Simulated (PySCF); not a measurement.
## Core-level binding energies of `F/C=C/C(F)F`

Compound: C3H3F3.
Cartesian coordinates in Å at the GFN2-xTB level; atoms count from 1:
```xyz
9
C3H3F3 angstrom
F      2.570   -0.083    0.031
C      1.312    0.328   -0.106
C      0.293   -0.482    0.113
C     -1.131   -0.048   -0.038
F     -1.801   -0.190    1.134
F     -1.232    1.258   -0.378
H      1.242    1.359   -0.424
H      0.436   -1.500    0.440
H     -1.676   -0.636   -0.797
```

Method used: delta-SCF UKS SCAN, pcX-2 on the ionised atom, pcseg-1 elsewhere, spin-free X2C (PySCF 2.14.0). Vertical ΔSCF values, vacuum level as zero.

Problem. Give the core binding energies atom by atom.

Solution. 
```
atom(s)              environment  level  binding energy (eV)  above the level's lowest (eV)  count
     F1           vinyl fluorine   F 1s               693.67                          +0.47      1
     C2       vinylic C–F carbon   C 1s               293.66                          +2.28      1
     C3         alkene CH carbon   C 1s               291.38                           0.00      1
     C4              CHF2 carbon   C 1s               296.18                          +4.80      1
  F5/F6  fluorine of a CF2 group   F 1s               693.20                           0.00      2
```

The listed C 1s values span 4.80 eV, from C3 (bonded to C (double bond), C and H) to C4 (bonded to 2 F, C and H). Summing the Pauling electronegativity differences to the bonded atoms, each weighted by its formal bond order, gives -0.35 for the lowest site and +2.51 for the highest; no listed site has a larger sum than the highest.

The listed F 1s values span 0.47 eV, from F5/F6 (bonded to C) to F1 (bonded to C).

Problem. Which photon energy gives electrons from C 1s of C3 a kinetic energy of 50 eV, and what is their de Broglie wavelength?

Solution. hν = 291.38 + 50 = 341.38 eV, recoil neglected; λ = 12.264 Å/√(E/eV) = 1.73 Å.

Problem. Which photon wavelength matches the C 1s of C3 threshold?

Solution. λ = hc/E = 12398.42 eV Å / 291.38 eV = 42.551 Å.

Topologically equivalent atoms share the value of their first member; where this conformer doesn't relate them by symmetry, their own values could differ. The structure is a single GFN2-xTB conformer in the gas phase; no vibrational or solvent corrections.

Time and hardware: the PySCF run behind this (9 atoms in its input) took 58 s on one thread of Arm Neoverse N1, with a peak memory of 0.43 GiB. The host was shared with other jobs, which can slow a run.
